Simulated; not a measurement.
# triplet CH5Al at 6 levels

Wanted: a comparison of 6 runs (UBHLYP/STO-3G, UCAM-B3LYP/STO-3G, UPBE0/STO-3G, UMP2/STO-3G, UCCSDTQ/STO-3G, UCCSD/STO-3G) of triplet CH5Al. 

The results are computed with an electronic-structure code.

43 further runs of the same task are left out: 1 that didn't finish, 42 set aside as unsound or not needed.

**1. Starting point**

CH5Al has 7 atoms, charge 0, and is taken as a triplet. As SMILES of the parent species, `[CH3][AlH2]`. The shape is that of a PBE0-D4/def2-TZVP optimisation. That shape belongs to the parent species and isn't relaxed for this state.

Bond lengths: C1–Al2 1.950 Å, C1–H3 1.093 Å, C1–H4 1.097 Å, C1–H5 1.093 Å, Al2–H6 1.590 Å, Al2–H7 1.590 Å. Angles: C1–Al2–H6 120.6°, C1–Al2–H7 120.6°, Al2–C1–H3 112.6°, Al2–C1–H4 109.5°, Al2–C1–H5 112.5°, H6–Al2–H7 118.8°, H3–C1–H4 106.7°, H3–C1–H5 108.6°, H4–C1–H5 106.6°.

**2. The energy at UBHLYP/STO-3G (run 1)**

Input file run.yaml:

```yaml
crystal:
  periodic: [false, false, false]
  atoms:
    - {symbol: C, position_ang: [-0.448500, -0.695600, -0.355500]}
    - {symbol: Al, position_ang: [0.562900, 0.778300, 0.424700]}
    - {symbol: H, position_ang: [-1.063100, -1.219600, 0.380800]}
    - {symbol: H, position_ang: [-1.134400, -0.306400, -1.118200]}
    - {symbol: H, position_ang: [0.193400, -1.425500, -0.855600]}
    - {symbol: H, position_ang: [0.016000, 1.549300, 1.703400]}
    - {symbol: H, position_ang: [1.934800, 1.251600, -0.225400]}
basis:
  gaussian:
    orbitals: STO-3G
magnetization:
  spin_polarized: true
  initial_magnetization: 2
hamiltonian:
  xc: {name: BHLYP}
accuracy: high
```

Launch:

```sh
$ dft run run.yaml --threads 1 --pin off --max-ram 2610MiB --events-out events.jsonl --progress --plain --runs-dir runs
```

The log of the run:

```text
Warning: RAYON_NUM_THREADS=1 ignored (pool sized by the plan → 1); use --threads N
Functional definition: BHLYP
  name "BHLYP"
  parameter a = 0.5
  exchange = (1 - a)*b88_x + a*exact_x
  correlation = lyp_c
335 factors; integrals over basis functions are off by at most 2.0e-8 eV
mean field evaluation 1: about -7612.8552 eV, gradient 8.4e0 eV
mean field evaluation 2: about -7613.4771 eV, gradient 5.8e0 eV
mean field evaluation 4: about -7613.7608 eV, gradient 4.6e-1 eV
mean field evaluation 8: about -7613.7589 eV, gradient 1.7e-2 eV
mean field evaluation 16: about -7613.7589 eV, gradient 4.5e-4 eV
mean field evaluation 32: about -7613.7961 eV, gradient 2.4e-8 eV
mean field evaluation 64: about -7613.8101 eV, gradient 7.1e-7 eV
mean field -7613.81005158 eV, -279.8023585697 hartree, gradient 6.8e-8 eV, S^2 2.027076; 4 other end points of the search recorded, 0 dependent functions left out
reference -7613.81007191 eV, -279.8023593169 hartree; 13, 11 occupied and 6, 8 virtual orbitals, 335 factors
Total energy: -7613.81007191 eV, -279.8023593169 hartree
```

It took 8.1 s on 1 thread of Arm Neoverse V1, shared host; peak memory 0.14 GiB.

**3. A single-point energy at UCAM-B3LYP/STO-3G (run 2)**

Input file job.yaml:

```yaml
crystal:
  periodic: [false, false, false]
  atoms:
    - {symbol: C, position_ang: [-0.448500, -0.695600, -0.355500]}
    - {symbol: Al, position_ang: [0.562900, 0.778300, 0.424700]}
    - {symbol: H, position_ang: [-1.063100, -1.219600, 0.380800]}
    - {symbol: H, position_ang: [-1.134400, -0.306400, -1.118200]}
    - {symbol: H, position_ang: [0.193400, -1.425500, -0.855600]}
    - {symbol: H, position_ang: [0.016000, 1.549300, 1.703400]}
    - {symbol: H, position_ang: [1.934800, 1.251600, -0.225400]}
basis:
  gaussian: {orbitals: STO-3G}
magnetization: {spin_polarized: true, initial_magnetization: 2}
hamiltonian: {xc: {name: CAM-B3LYP}}
accuracy: high
```

Launch:

```sh
$ dft run job.yaml --threads 1 --pin off --max-ram 2610MiB --events-out events.jsonl --progress --plain --runs-dir runs
```

The log of the run, cut to the lines that bear on the results:

```text
Warning: RAYON_NUM_THREADS=1 ignored (pool sized by the plan → 1); use --threads N
Functional definition: CAM-B3LYP
  name "CAM-B3LYP"
[...]
335 factors; integrals over basis functions are off by at most 2.0e-8 eV
169 factors; integrals over basis functions are off by at most 7.6e-10 eV
[...]
mean field -7613.29671660 eV, -279.7834938570 hartree, gradient 8.5e-8 eV, S^2 2.003486; 4 other end points of the search recorded, 0 dependent functions left out
reference -7613.29673116 eV, -279.7834943921 hartree; 13, 11 occupied and 6, 8 virtual orbitals, 335 factors
Total energy: -7613.29673116 eV, -279.7834943921 hartree
```

Wall time 8.7 s (1 thread of Arm Neoverse V1, shared host); peak memory 0.14 GiB.

Runs 3 to 5 aren't shown in full; the table further down has their settings and results.

**4. The energy at UCCSD/STO-3G (run 6)**

Input file molecule.yaml:

```yaml
crystal:
  periodic: [false, false, false]
  atoms:
    - {symbol: C, position_ang: [-0.448500, -0.695600, -0.355500]}
    - {symbol: Al, position_ang: [0.562900, 0.778300, 0.424700]}
    - {symbol: H, position_ang: [-1.063100, -1.219600, 0.380800]}
    - {symbol: H, position_ang: [-1.134400, -0.306400, -1.118200]}
    - {symbol: H, position_ang: [0.193400, -1.425500, -0.855600]}
    - {symbol: H, position_ang: [0.016000, 1.549300, 1.703400]}
    - {symbol: H, position_ang: [1.934800, 1.251600, -0.225400]}
basis:
  gaussian: {orbitals: STO-3G}
magnetization: {spin_polarized: true, initial_magnetization: 2}
correlation: {method: ccsd, frozen_orbitals: {Al: 5, C: 1, H: 0}}
accuracy: high
scf: {omitted_lower_state_checks: [cluster_reference, increment]}
```

Launch:

```sh
$ dft run molecule.yaml --threads 1 --pin off --max-ram 2610MiB --events-out events.jsonl --progress --plain --runs-dir runs
```

The log of the run:

```text
Warning: RAYON_NUM_THREADS=1 ignored (pool sized by the plan → 1); use --threads N
[... 13 lines left out ...]
6 core orbitals not correlated: weight in the atoms' cores, before any rotation towards them, 0.999 or more for the frozen orbitals, at most 0.000 for the correlated occupied ones
[... 32 lines left out ...]
Total energy: -7595.46214538 eV, -279.1280854536 hartree
Checks for a lower state left out: cluster_reference, increment
```

It took 0.34 s on 1 thread of Arm Neoverse V1, shared host.

**5. The series**

| run | level | frozen core orbitals | energy (Eh) | ⟨S²⟩ | wall time |
| --- | --- | --- | --- | --- | --- |
| 1 | UBHLYP/STO-3G | – | -279.802359 | 2.027 | 8.1 s |
| 2 | UCAM-B3LYP/STO-3G | – | -279.783494 | 2.003 | 8.7 s |
| 3 | UPBE0/STO-3G | – | -279.676688 | 2.002 | 6.9 s |
| 4 | UMP2/STO-3G | 6 | -279.085668 | 2.008 | 0.22 s |
| 5 | UCCSDTQ/STO-3G | 6 | -279.130205 | 2.008 | 50 s |
| 6 | UCCSD/STO-3G | 6 | -279.128085 | 2.008 | 0.34 s |

**6. Results**

| quantity | value |
| --- | --- |
| run 6: total energy | -279.12809 Eh |
| run 6: correlation energy (6 core orbitals frozen) | -120.5 mEh |
| run 6: ⟨S²⟩ of the reference determinant | 2.008 |
| run 6: T1 diagnostic | 0.037 |

Totals of different functionals can't be ranked against each other. In runs 1, 2, 3, 4, 5, 6 the basis is minimal, so the values are rough. All runs together took 74 s, the longest 50 s.
